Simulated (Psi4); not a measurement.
Calculation: SAPT0/jun-cc-pVDZ, frozen core (Psi4).

Psi4 input:

```
molecule {
0 1
N -0.00105593 0.00021469 0.27908454
H -0.52839177 -0.78066306 -0.09442977
H -0.41128282 0.84813136 -0.09523623
H 0.94073051 -0.06768299 -0.08941854
--
0 1
C 0.14717939 -0.02292941 3.70966832
H 0.85738319 0.73346427 4.04090396
H 0.48328024 -1.00531056 4.03860818
H -0.83254872 0.18729929 4.13648356
H 0.08061185 -0.00717154 2.62267366
units angstrom
symmetry c1
no_reorient
no_com
}
set basis jun-cc-pvdz
set scf_type df
set freeze_core true
energy('sapt0')
```

Part of the output:

```
    SAPT Results
  --------------------------------------------------------------------------------------------------------
    Electrostatics                 -4.53923208 [mEh]      -2.84841113 [kcal/mol]     -11.91775218 [kJ/mol]
      Elst10,r                     -4.53923208 [mEh]      -2.84841113 [kcal/mol]     -11.91775218 [kJ/mol]

    Exchange                        8.82794630 [mEh]       5.53961994 [kcal/mol]      23.17776983 [kJ/mol]
      Exch10                        8.82794630 [mEh]       5.53961994 [kcal/mol]      23.17776983 [kJ/mol]
      Exch10(S^2)                   8.75976074 [mEh]       5.49683285 [kcal/mol]      22.99874865 [kJ/mol]

    Induction                      -1.83357408 [mEh]      -1.15058511 [kcal/mol]      -4.81404808 [kJ/mol]
      Ind20,r                      -2.34011089 [mEh]      -1.46844176 [kcal/mol]      -6.14396031 [kJ/mol]
      Exch-Ind20,r                  1.34931153 [mEh]       0.84670577 [kcal/mol]       3.54261693 [kJ/mol]
      delta HF,r (2)               -0.84277471 [mEh]      -0.52884912 [kcal/mol]      -2.21270471 [kJ/mol]

    Dispersion                     -1.88176309 [mEh]      -1.18082417 [kcal/mol]      -4.94056831 [kJ/mol]
      Disp20                       -2.38502273 [mEh]      -1.49662436 [kcal/mol]      -6.26187631 [kJ/mol]
      Exch-Disp20                   0.50325964 [mEh]       0.31580019 [kcal/mol]       1.32130800 [kJ/mol]
      Disp20 (SS)                  -1.19251136 [mEh]      -0.74831218 [kcal/mol]      -3.13093815 [kJ/mol]
      Disp20 (OS)                  -1.19251136 [mEh]      -0.74831218 [kcal/mol]      -3.13093815 [kJ/mol]
      Exch-Disp20 (SS)              0.27770623 [mEh]       0.17426329 [kcal/mol]       0.72911760 [kJ/mol]
      Exch-Disp20 (OS)              0.22555341 [mEh]       0.14153690 [kcal/mol]       0.59219040 [kJ/mol]

  Total HF                          2.45514015 [mEh]       1.54062370 [kcal/mol]       6.44596957 [kJ/mol]
  Total SAPT0                       0.57337706 [mEh]       0.35979954 [kcal/mol]       1.50540126 [kJ/mol]
```
